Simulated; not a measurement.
# BH5O: composite energy at a relaxed geometry from a Python script

Wanted for BH5O: a composite energy at a relaxed geometry. SMILES: [BH3-][OH2+].

Computed with the Python package of the program. The levels of theory stand in the script.

## 1. The system

Bond lengths: B1–O2 1.475 Å, B1–H3 1.115 Å, B1–H4 1.161 Å, B1–H5 1.229 Å, O2–H6 1.006 Å, O2–H7 1.020 Å. Angles: B1–O2–H6 108.5°, B1–O2–H7 104.4°, H6–O2–H7 104.2°, O2–B1–H3 114.6°, O2–B1–H4 106.4°, O2–B1–H5 109.8°, H3–B1–H4 108.8°, H3–B1–H5 111.3°, H4–B1–H5 105.4°.

No structure file is read: the coordinates are typed or built in the script.

## 2. Script

composite_bh5o.py reads:

```python
'''Relax BH5O cheaply, then refine its energy.'''

import itertools

import dft as az
from ase import Atoms
from ase.data import atomic_numbers, covalent_radii
import numpy as np

config = {
    'basis_set': 'def2-SVP',
    'xc': 'b3lyp',
}

atoms = Atoms(['B', 'O', 'H', 'H', 'H', 'H', 'H'], positions=[
    (-0.216, -0.483, -0.227),
    (0.3121, 0.5072, 0.7304),
    (0.2098, -1.5075, -0.1186),
    (-1.3619, -0.5335, -0.0471),
    (-0.0842, -0.0643, -1.3748),
    (-0.0923, 1.404, 0.5178),
    (1.2938, 0.6091, 0.4735),
])
mol = az.Crystal.molecule_from_ase(atoms)

calculation = (
    mol.calculation()
    .basis(gaussian=config['basis_set'])
    .functional(config['xc'])
)
symbols = [site.symbol for site in mol.cartesian_sites]
start = np.array([site.position_ang for site in mol.cartesian_sites], dtype=float)
rep = calculation.relax(force_tolerance=0.01, max_steps=100).run(threads=1, pin='off').report
end = np.array(rep['positions_ang'])
# pairs closer than 1.2 times the sum of covalent radii, before or after
radius = [covalent_radii[atomic_numbers[s]] for s in symbols]
span = lambda where, i, j: np.linalg.norm(where[i] - where[j])
bonded = [(i, j) for i, j in itertools.combinations(range(len(symbols)), 2) if min(span(start, i, j), span(end, i, j)) < 1.2 * (radius[i] + radius[j])]
print('pair        before    after (A)')
for i, j in bonded:
    print(f'{symbols[i]}{i}-{symbols[j]}{j}'.ljust(10), f'{span(start, i, j):8.4f} {span(end, i, j):8.4f}')

minimum = az.Crystal.molecule()
for symbol, place in zip(symbols, end):
    minimum = minimum.atom(symbol, place.tolist())
at_minimum = minimum.calculation()
# MP2 extrapolated to the basis limit, plus the small-basis difference CCSD(T) - MP2
level = lambda method, basis: at_minimum.basis(gaussian=basis).correlation(method).run(threads=1, pin='off').report
small, large, cluster = level('mp2', 'cc-pVDZ'), level('mp2', 'cc-pVTZ'), level('ccsd_t', 'cc-pVDZ')
corr = lambda each: (each['free_energy_ev'] - each['reference_energy_ev']) / 27.211386246
mp2_limit = (27 * corr(large) - 8 * corr(small)) / 19
pieces = {'HF / cc-pVTZ': large['reference_energy_ev'] / 27.211386246, 'MP2 correlation, DZ-TZ limit': mp2_limit, 'CCSD(T) - MP2 / cc-pVDZ': corr(cluster) - corr(small)}
for name, value in pieces.items():
    print(f'{name:32s} {value:14.6f} Ha')
print(f'{"sum":32s} {sum(pieces.values()):14.6f} Ha')
print('T1 diagnostic', round(cluster['correlation']['coupled_cluster']['t1_diagnostic'], 4))
```

## 3. The input behind the calls

The engine receives this input (first run):

```yaml
crystal:
  periodic: [false, false, false]
  atoms:
    - { symbol: B, position_ang: [-0.216, -0.483, -0.227] }
    - { symbol: O, position_ang: [0.3121, 0.5072, 0.7304] }
    - { symbol: H, position_ang: [0.2098, -1.5075, -0.1186] }
    - { symbol: H, position_ang: [-1.3619, -0.5335, -0.0471] }
    - { symbol: H, position_ang: [-0.0842, -0.0643, -1.3748] }
    - { symbol: H, position_ang: [-0.0923, 1.404, 0.5178] }
    - { symbol: H, position_ang: [1.2938, 0.6091, 0.4735] }
basis:
  gaussian:
    orbitals: def2-SVP
hamiltonian:
  xc: b3lyp
relax:
  f_tol: 0.01
  max_steps: 100
```

## 4. Running it

Run with:

```bash
> python composite_bh5o.py
```

The program printed:

```text
pair        before    after (A)
B0-O1        1.4751   1.7029
B0-H2        1.1147   1.2143
B0-H3        1.1610   1.2144
B0-H4        1.2289   1.2205
O1-H5        1.0065   0.9699
O1-H6        1.0199   0.9699
HF / cc-pVTZ                        -102.467695 Ha
MP2 correlation, DZ-TZ limit          -0.425460 Ha
CCSD(T) - MP2 / cc-pVDZ               -0.037062 Ha
sum                                 -102.930216 Ha
T1 diagnostic 0.0086
```

It took 5.4 s on 1 thread of Intel Xeon 6975P-C (Granite Rapids), shared host; peak memory 0.25 GiB.

A comment line of the script is reworded here; the code is as run.

## 5. How the relaxation of run 0 went

The steps of the relaxation:

| step | E - E(step 1) (eV) | largest force component (eV/Å) |
| --- | --- | --- |
| 1 | 0.0000 | 3.1777 |
| 2 | -0.4851 | 1.7481 |
| 3 | -0.6479 | 0.2025 |
| 4 | -0.6471 | 0.1605 |
| 5 | -0.6534 | 0.0194 |
| 6 | -0.6535 | 0.0072 |

Step 1 is the start. Step 4 was tried and not accepted.

Before: Bond lengths: B1–O2 1.475 Å, B1–H3 1.115 Å, B1–H4 1.161 Å, B1–H5 1.229 Å, O2–H6 1.006 Å, O2–H7 1.020 Å. Angles: B1–O2–H6 108.5°, B1–O2–H7 104.4°, H6–O2–H7 104.2°, O2–B1–H3 114.6°, O2–B1–H4 106.4°, O2–B1–H5 109.8°, H3–B1–H4 108.8°, H3–B1–H5 111.3°, H4–B1–H5 105.4°.

After: Bond lengths: B1–O2 1.703 Å, B1–H3 1.214 Å, B1–H4 1.214 Å, B1–H5 1.221 Å, O2–H6 0.970 Å, O2–H7 0.970 Å. Angles: B1–O2–H6 108.5°, B1–O2–H7 108.5°, H6–O2–H7 106.3°, O2–B1–H3 102.0°, O2–B1–H4 102.0°, O2–B1–H5 103.4°, H3–B1–H4 115.7°, H3–B1–H5 115.4°, H4–B1–H5 115.3°.

Run 0 is this relaxation; the runs after it count from 1.

## 6. Run by run

One row for each of the 3 runs:

```tsv
run	basis	method	energy (eV)	iterations in all	CPU time (s)
1	cc-pVDZ	mp2	-2795.7936	11	0.13
2	cc-pVTZ	mp2	-2798.9495	11	0.63
3	cc-pVDZ	ccsd_t	-2796.8021	17	0.43
```

## 7. What came out

```
        quantity           value
   T1 diagnostic          0.0086
composite energy  -102.930216 Ha
   runs compared               3
```

In words: All 3 runs converged (11 to 17 cycles). A T1 diagnostic under about 0.02 supports a single-reference treatment, as here. Run 0: The relaxation took 4 moves; the largest shift is 0.171 Å, of atom 1 (B). The sum leaves out core correlation, relativity, the Hartree-Fock basis error and zero-point energy; a DZ-TZ extrapolation is rough. b3lyp holds the VWN-RPA fit, as in Gaussian; the form of ORCA and Turbomole is b3lyp5. Inner cores stay frozen, so this is valence correlation. An extrapolation from small basis sets is rough.
